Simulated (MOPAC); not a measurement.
**C3H6S (SMILES CC(C)=S): a chain of runs**

We compute a structure relaxation (singlet C3H6S, PM6-D3H4), then vibrational wavenumbers (singlet C3H6S, PM6-D3H4), then the charge distribution (singlet C3H6S, PM6-D3H4), then the vertical excitations (singlet C3H6S, INDO/S(14 orbitals)), then a single-point energy (triplet C3H6S, PM6-D3H4), then a structure relaxation (triplet C3H6S, PM6-D3H4) of C3H6S. 

The results are computed with MOPAC 23.2.5.

8 further runs of the same task are left out: 1 that didn't finish, 7 set aside as unsound or not needed.

## 1. The structure to begin with

C3H6S has 10 atoms, charge 0, and is taken as a singlet. SMILES: `CC(C)=S`. All atoms were displaced at random from a relaxed shape. The run starts from this shape.

Bond lengths: C1–C2 1.455 Å, C2–C3 1.475 Å, C2–S4 1.535 Å, C1–H5 1.136 Å, C1–H6 1.015 Å, C1–H7 1.198 Å, C3–H8 1.086 Å, C3–H9 1.067 Å, C3–H10 1.116 Å. Some angles: C1–C2–C3 113.8°, C1–C2–S4 124.2°, C3–C2–S4 121.9°, C2–C1–H5 112.5°, C2–C1–H6 114.9°, C2–C1–H7 112.0°, C2–C3–H8 115.5°, C2–C3–H9 110.2°, C2–C3–H10 113.6°, H5–C1–H6 107.4°.

## 2. A structure relaxation at PM6-D3H4 (run 1)

input.mop reads:

```
PM6-D3H4 CYCLES=300 PRECISE EF GNORM=0.1 THREADS=1 AUX(PRECISION=6)
C3H6S charge 0
CC(C)=S
C     0.000000  0    0.000000  0    0.000000  0   0   0   0
C     1.454576  1    0.000000  0    0.000000  0   1   0   0
C     1.475196  1  113.815050  1    0.000000  0   2   1   0
S     1.534583  1  124.214350  1  177.881280  1   2   1   3
H     1.135837  1  112.543240  1  178.988990  1   1   2   3
H     1.015324  1  107.395280  1 -127.472050  1   1   5   2
H     1.197643  1  105.083930  1  110.396610  1   1   6   5
H     1.086151  1  115.513830  1   55.303560  1   3   2   1
H     1.067354  1  108.842690  1 -124.575830  1   3   8   2
H     1.116481  1  105.457590  1  109.380830  1   3   9   8
```

The run is started by

```bash
$ mopac input.mop
```

input.out:

```text
MOPAC v23.2.5
PM6-D3H4 CALCULATION RESULTS
[...]
 *  GNORM      - EXIT WHEN GRADIENT NORM DROPS BELOW 0.100
[...]
           Empirical Formula: C3 H6 S  =    10 atoms
      MOLECULAR POINT GROUP   :   C2v
[...]
 CYCLE:     1 TIME:   0.008 TIME LEFT:  2.00D  GRAD.:   127.444 HEAT:  27.87766
[...]
 CYCLE:    34 TIME:   0.000 TIME LEFT:  2.00D  GRAD.:     0.090 HEAT:  16.47633
[...]
     SCF FIELD WAS ACHIEVED
[...]
          FINAL HEAT OF FORMATION =         16.47633 KCAL/MOL =      68.93697 KJ/MOL
          COSMO AREA              =        115.49 SQUARE ANGSTROMS
          COSMO VOLUME            =        102.87 CUBIC ANGSTROMS
          GRADIENT NORM           =          0.08986          =       0.02842 PER ATOM
          IONIZATION POTENTIAL    =          8.750814 EV
          HOMO LUMO ENERGIES (EV) =         -8.751 -0.640
          NO. OF FILLED LEVELS    =         12
          MOLECULAR WEIGHT        =         74.1404         POINT GROUP:  C2
[...]
              NET ATOMIC CHARGES AND DIPOLE CONTRIBUTIONS
  ATOM NO.   TYPE          CHARGE      No. of ELECS.   s-Pop       p-Pop       d-Pop
    1          C          -0.560281        4.5603     1.10069     3.45960
    2          C           0.349829        3.6502     1.13524     2.51493
    3          C          -0.560156        4.5602     1.10073     3.45942
    4          S          -0.367249        6.3672     1.96020     4.28110     0.12594
    5          H           0.198566        0.8014     0.80143
    6          H           0.189246        0.8108     0.81075
    7          H           0.181127        0.8189     0.81887
    8          H           0.181200        0.8188     0.81880
    9          H           0.198565        0.8014     0.80144
   10          H           0.189154        0.8108     0.81085
 DIPOLE           X         Y         Z       TOTAL
 POINT-CHG.    -2.036     3.345     0.003     3.916
 HYBRID         0.349    -0.576     0.000     0.674
 SUM           -1.687     2.769     0.003     3.242
[...]
 * JOB ENDED NORMALLY *
[...]
```

It took 0.12 s on 1 thread of Arm Neoverse V1, shared host.

The path in brief:

| step | energy from the first frame kept (eV) |
| --- | --- |
| 0 | 0.0000 |
| 2 | -0.4555 |
| 4 | -0.4850 |
| 6 | -0.4920 |
| 8 | -0.4930 |
| 10 | -0.4931 |
| 12 | -0.4932 |
| 14 | -0.4932 |
| 16 | -0.4933 |
| 18 | -0.4934 |
| 20 | -0.4935 |
| 22 | -0.4935 |
| 24 | -0.4936 |
| 26 | -0.4937 |
| 28 | -0.4940 |
| 30 | -0.4943 |
| 32 | -0.4944 |
| 33 | -0.4944 |

After the run. Bond lengths: C1–C2 1.485 Å, C2–C3 1.485 Å, C2–S4 1.617 Å, C1–H5 1.120 Å, C1–H6 1.120 Å, C1–H7 1.116 Å, C3–H8 1.117 Å, C3–H9 1.120 Å, C3–H10 1.120 Å. Some angles: C1–C2–C3 117.4°, C1–C2–S4 121.3°, C3–C2–S4 121.3°, C2–C1–H5 111.4°, C2–C1–H6 109.5°, C2–C1–H7 111.1°, C2–C3–H8 111.1°, C2–C3–H9 111.4°, C2–C3–H10 109.5°, H5–C1–H6 107.8°.

## 3. Vibrational wavenumbers at PM6-D3H4 (run 2)

calc.mop reads:

```
PM6-D3H4 THERMO(100,1000,300) FORCE AUX(PRECISION=6) T=10M THREADS=1
C3H6S
CC(C)=S
C      0.000000 +1     0.000000 +1     0.000000 +1
C      1.485049 +1     0.000000 +1     0.000000 +1
C      2.167731 +1     1.318956 +1     0.000000 +1
S      2.325610 +1    -1.381737 +1    -0.000681 +1
H     -0.408603 +1    -1.012849 +1    -0.248574 +1
H     -0.374771 +1     0.279745 +1     1.017660 +1
H     -0.402021 +1     0.734715 +1    -0.738273 +1
H      1.703711 +1     2.010945 +1     0.743244 +1
H      3.256205 +1     1.214842 +1     0.242928 +1
H      2.085605 +1     1.783259 +1    -1.015741 +1
```

The run is started by

```bash
$ mopac calc.mop
```

calc.out:

```text
MOPAC v23.2.5
PM6-D3H4 CALCULATION RESULTS
[...]
           Empirical Formula: C3 H6 S  =    10 atoms
      MOLECULAR POINT GROUP   :   C2
[...]
 DIPOLE           X         Y         Z       TOTAL
 POINT-CHG.    -2.036     3.345     0.003     3.916
 HYBRID         0.349    -0.576     0.000     0.674
 SUM           -1.687     2.769     0.003     3.242
          GRADIENT NORM =   0.25314
[...]
          ZERO POINT ENERGY      47.274 KCAL/MOL
[...]
 FREQUENCY            87.36         C  3 -- H 10         +17.0% (469.6%)      1.9%
[...]
 FREQUENCY            89.78         C  1 -- H  6         +17.4% (468.8%)      1.8%
[...]
 FREQUENCY          2658.54         C  3 -- H  8         +28.4% ( 55.3%)     98.8%
[...]
 FREQUENCY          2659.37         C  1 -- H  7         +31.8% ( 58.5%)     99.5%
[...]
 FREQUENCY          2839.99         C  3 -- H  8         +17.3% ( 39.1%)     97.8%
[...]
 FREQUENCY          2844.25         C  1 -- H  7         +17.8% ( 39.6%)     97.5%
[...]
   TEMP. (K)   PARTITION FUNCTION   H.O.F.    ENTHALPY  HEAT CAPACITY ENTROPY
                                   KCAL/MOL   CAL/MOLE    CAL/K/MOL  CAL/K/MOL
 298.00  VIB.     0.1485D+02                  1758.1087    11.7074    11.2611
         ROT.     0.3583D+05                   888.2803     2.9808    23.8200
         INT.     0.5321D+06                  2646.3890    14.6882    35.0810
         TRA.     0.6172D+27                  1480.4672     4.9680    38.8239
         TOT.                       16.476    4126.8562    19.6562    73.9049
 100.00  VIB.     0.1954D+01                   210.8002     4.2383     3.4387
         ROT.     0.6966D+04                   298.0806     2.9808    20.5652
[...]
           FORCE CONSTANT IN CARTESIAN COORDINATES (Millidynes/A)
    ATOM   CHEMICAL       X               Y               Z
   NUMBER   SYMBOL  FORCE CONSTANT  FORCE CONSTANT  FORCE CONSTANT
      1       C        7.451995        6.354275        5.808737
      2       C        8.302925        8.420584        2.598907
      3       C        6.652259        7.153911        5.808836
      4       S        1.991611        4.460207        0.161740
      5       H        1.254048        3.464960        0.784564
      6       H        1.089164        0.803211        3.478877
      7       H        1.188903        2.127839        2.141666
      8       H        1.260637        2.053969        2.143802
      9       H        3.933372        0.786182        0.784018
     10       H        0.625071        1.268820        3.477360
[...]
 * JOB ENDED NORMALLY *
[...]
```

Run time: 0.14 s. Hardware: 1 thread of Arm Neoverse V1, shared host.

## 4. Energy and one-electron properties at PM6-D3H4 (run 3)

mol.mop reads:

```
PM6-D3H4 1SCF DISP MULLIK ENPART THREADS=1 AUX(PRECISION=6)
C3H6S, PM6-D3H4
CC(C)=S
C 0.000000 1 0.000000 1 0.000000 1
C 1.485049 1 0.000000 1 0.000000 1
C 2.167731 1 1.318956 1 0.000000 1
S 2.325610 1 -1.381737 1 -0.000681 1
H -0.408603 1 -1.012849 1 -0.248574 1
H -0.374771 1 0.279745 1 1.017660 1
H -0.402021 1 0.734715 1 -0.738273 1
H 1.703711 1 2.010945 1 0.743244 1
H 3.256205 1 1.214842 1 0.242928 1
H 2.085605 1 1.783259 1 -1.015741 1
```

The run is started by

```bash
$ mopac mol.mop
```

mol.out:

```text
MOPAC v23.2.5
PM6-D3H4 CALCULATION RESULTS
[...]
           Empirical Formula: C3 H6 S  =    10 atoms
      MOLECULAR POINT GROUP   :   C2
[...]
     SCF FIELD WAS ACHIEVED
[...]
                              SUM =         16.47633 KCAL/MOL = FINAL HEAT OF FORMATION
          TOTAL ENERGY            =       -623.16884 EV
          ELECTRONIC ENERGY       =      -2107.73518 EV
          CORE-CORE REPULSION     =       1484.56633 EV
          COSMO AREA              =        115.49 SQUARE ANGSTROMS
          COSMO VOLUME            =        102.87 CUBIC ANGSTROMS
          IONIZATION POTENTIAL    =          8.750821 EV
          HOMO LUMO ENERGIES (EV) =         -8.751 -0.640
          NO. OF FILLED LEVELS    =         12
          MOLECULAR WEIGHT        =         74.1404         POINT GROUP:  C2
[...]
                             CARTESIAN COORDINATES
   1    C        0.000000000     0.000000000     0.000000000
   2    C        1.485049000     0.000000000     0.000000000
   3    C        2.167731000     1.318956000     0.000000000
   4    S        2.325610000    -1.381737000    -0.000681000
   5    H       -0.408603000    -1.012849000    -0.248574000
   6    H       -0.374771000     0.279745000     1.017660000
   7    H       -0.402021000     0.734715000    -0.738273000
   8    H        1.703711000     2.010945000     0.743244000
   9    H        3.256205000     1.214842000     0.242928000
  10    H        2.085605000     1.783259000    -1.015741000
           Empirical Formula: C3 H6 S  =    10 atoms
[...]
              NET ATOMIC CHARGES AND DIPOLE CONTRIBUTIONS
  ATOM NO.   TYPE          CHARGE      No. of ELECS.   s-Pop       p-Pop       d-Pop
    1          C          -0.560184        4.5602     1.10068     3.45951
    2          C           0.349545        3.6505     1.13524     2.51521
    3          C          -0.560062        4.5601     1.10072     3.45934
    4          S          -0.367059        6.3671     1.96020     4.28091     0.12595
    5          H           0.198548        0.8015     0.80145
    6          H           0.189230        0.8108     0.81077
    7          H           0.181112        0.8189     0.81889
    8          H           0.181186        0.8188     0.81881
    9          H           0.198546        0.8015     0.80145
   10          H           0.189138        0.8109     0.81086
 DIPOLE           X         Y         Z       TOTAL
 POINT-CHG.    -2.036     3.344     0.003     3.915
 HYBRID         0.349    -0.575     0.000     0.673
 SUM           -1.687     2.769     0.003     3.242
[...]
 * JOB ENDED NORMALLY *
[...]
```

Run time: 0.04 s. Hardware: 1 thread of Arm Neoverse V1, shared host.

Atomic charges (e):

| atom | program's own | Mulliken |
| --- | --- | --- |
| C1 | -0.560 | -0.705 |
| C2 | +0.350 | +0.388 |
| C3 | -0.560 | -0.705 |
| S4 | -0.367 | -0.401 |
| H5 | +0.199 | +0.250 |
| H6 | +0.189 | +0.234 |
| H7 | +0.181 | +0.227 |
| H8 | +0.181 | +0.227 |
| H9 | +0.199 | +0.250 |
| H10 | +0.189 | +0.234 |

(Continued in part 2 of 2.)
